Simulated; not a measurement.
Results of PBE (PAW) for bcc Ta.

A relaxed, unreconstructed slab of the (310) face has 10 atoms, two equal faces of 17.431 Å² each and an energy of -99316.9267 eV. A bulk cell of 10 atoms with the same orientation and in-plane k mesh has -99322.5118 eV. Energies are extrapolated to zero smearing.

Run with plane-wave cutoff 500 eV, 18×18×1 k mesh (along the axes of the cell as run), Fermi–Dirac smearing 0.1 eV, scalar-relativistic PAW data made under PBE.

Worked out: γ = (E_slab − N E_bulk per atom)/2A = [-99316.9267 − 10 × (-99322.5118/10)]/(2 × 17.431) = 0.1602 eV/Å². With 16.022 J/m² per eV/Å² this is 2.57 J/m², or 2.79 eV per surface cell and face.

The program is a first-principles code.
